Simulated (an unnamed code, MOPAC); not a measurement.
Gas-phase reaction in SMILES: [CH2]OCC -> [CH2]C(C)O

Wanted: isomerisation energy (enthalpy at 298 K), in kcal/mol. Conventions: no spin-orbit coupling; dispersion terms only where a functional's name holds one; non-relativistic; six Cartesian d functions in 6-31G* and its kin unless marked 5d; open shells spin-unrestricted; valence correlation only. Basis-set limits of correlation are two-point, X^-3; Hartree-Fock from the larger set. The bracket is a focal-point correction in the basis named. First-principles rows: single points at B3LYP-D3(BJ) geometries (unnamed code), with unscaled harmonic terms from B3LYP/6-31G* at its own minima. Semi-empirical rows: MOPAC heats of formation at their own minima for 298 K.

```tsv
species	coefficient	E at B3LYP/6-31G* (unnamed code), Eh	E at B3LYP/def2-TZVPD (unnamed code), Eh	H(298 K) - E, kcal/mol	heat of formation at PM3 (MOPAC), kcal/mol
[CH2]OCC	-1	-193.68088	-193.76690	63.67	-24.93
[CH2]C(C)O	+1	-193.67811	-193.77101	62.65	-30.14
```

Coupled cluster (unnamed code) is a level with limits of its own, used here on species with T1 under 0.025 (0.045 for open shells) and stable references: RI-MP2/CBS(cc-pVTZ,cc-pVQZ)+[CCSD(T)-MP2]/cc-pVDZ. Value to compare with, RI-MP2/CBS(cc-pVTZ,cc-pVQZ)+[CCSD(T)-MP2]/cc-pVDZ (unnamed code): -6.7 kcal/mol. 1 Eh = 627.5095 kcal/mol.

**Question.** Work the quantity out at each level, and compare with RI-MP2/CBS(cc-pVTZ,cc-pVQZ)+[CCSD(T)-MP2]/cc-pVDZ (unnamed code).

**Answer.** 
- B3LYP/6-31G*: the sum of coefficient times E is 0.00277 Eh, or 1.74 kcal/mol; the thermal terms add -1.02. Result: 0.7 kcal/mol. Its difference against RI-MP2/CBS(cc-pVTZ,cc-pVQZ)+[CCSD(T)-MP2]/cc-pVDZ (unnamed code) is 7.4 kcal/mol.
- B3LYP/def2-TZVPD: the sum of coefficient times E is -0.00411 Eh, or -2.58 kcal/mol; the thermal terms add -1.02. Result: -3.6 kcal/mol. Its difference against RI-MP2/CBS(cc-pVTZ,cc-pVQZ)+[CCSD(T)-MP2]/cc-pVDZ (unnamed code) is 3.1 kcal/mol.
- PM3: the sum of coefficient times heat of formation is -5.21 kcal/mol; it needs no thermal term. Its difference against RI-MP2/CBS(cc-pVTZ,cc-pVQZ)+[CCSD(T)-MP2]/cc-pVDZ (unnamed code) is 1.5 kcal/mol.
